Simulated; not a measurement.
# AlH3Cl (doublet): trial inputs and their diagnosis at distance Al1–H4 along a hydrogen transfer = 1.940 Å

2 inputs are run for AlH3Cl (doublet) as typed; the log has to tell whether the result can be used and what must change.

Program: an electronic-structure code, Gaussian basis. Level of theory: the settings change from run to run. These are calculated values, not measurements.

13 further runs of the same task are left out: 9 for a known fault of the program, 1 for a mislabelled method, 1 that didn't finish, 2 set aside as unsound or not needed.

### 1 What is computed

The geometry derives from fragments relaxed apart (PBE0/def2-TZVP) and kept rigid, so it is no stationary point. A hydrogen atom is moved between rigid fragments.

5 atoms, charge 0, spin multiplicity 2.

Atoms are counted from 1 here; the program's logs count them from 0.

Bond lengths: Al1–H2 1.586 Å, Al1–H3 1.586 Å, Al1–H4 1.940 Å. Angles: H2–Al1–H3 120.0°, H2–Al1–H4 120.0°, H3–Al1–H4 120.0°.

### 2 Attempt 1

in.yaml reads:

```yaml
crystal:
  periodic: [false, false, false]
  atoms:
    - {symbol: Al, position_ang: [-2.043537, 0.000000, 0.000000]}
    - {symbol: H, position_ang: [-2.836461, 1.373384, 0.000000]}
    - {symbol: H, position_ang: [-2.836461, -1.373384, 0.000000]}
    - {symbol: H, position_ang: [-0.103537, 0.000000, 0.000000]}
    - {symbol: Cl, position_ang: [1.719463, 0.000000, 0.000000]}
basis:
  gaussian: {orbitals: cc-pVDZ}
magnetization: {spin_polarized: true, initial_magnetization: 2}
hamiltonian: {xc: hf}
output: {orbitals: {seedname: orbitals}}
```

Launch:

```sh
$ dft run in.yaml --threads 1 --pin off --events-out ev --progress --plain --max-ram 2393MiB
```

The program printed:

```text
Error: a molecule whose nuclei and cores have a total charge of 33 cannot have a net charge of 0 together with 2 unpaired electrons
```

It took 0.03 s on 1 thread of Arm Neoverse N1, shared host.

Diagnosis: The run was refused. The number of unpaired electrons doesn't fit the electron count. To mend it, make charge and initial_magnetization agree.

### 3 Attempt 2

in.yaml reads:

```yaml
crystal:
  periodic: [false, false, false]
  atoms:
    - {symbol: Al, position_ang: [-2.043537, 0.000000, 0.000000]}
    - {symbol: H, position_ang: [-2.836461, 1.373384, 0.000000]}
    - {symbol: H, position_ang: [-2.836461, -1.373384, 0.000000]}
    - {symbol: H, position_ang: [-0.103537, 0.000000, 0.000000]}
    - {symbol: Cl, position_ang: [1.719463, 0.000000, 0.000000]}
basis:
  gaussian: {orbitals: 6-31G}
magnetization: {spin_polarized: false, initial_magnetization: 1}
correlation: {method: sc_nevpt2, electrons: outside_noble_gas}
```

The command is unchanged.

The program printed:

```text
Error: this correlation method needs an active space: name one as the reference
```

Wall time 0.03 s (1 thread of Arm Neoverse N1, shared host).

Diagnosis: The run was refused. This method needs an active space and has none. Fix: add an active_space block.

### 4 Summary

```
attempt              level    ended                                                            cause    time
      1         HF/cc-pVDZ  refused  the number of unpaired electrons doesn't fit the electron count  0.03 s
      2  'sc_nevpt2'/6-31G  refused                   this method needs an active space and has none  0.03 s
```

2 refused.
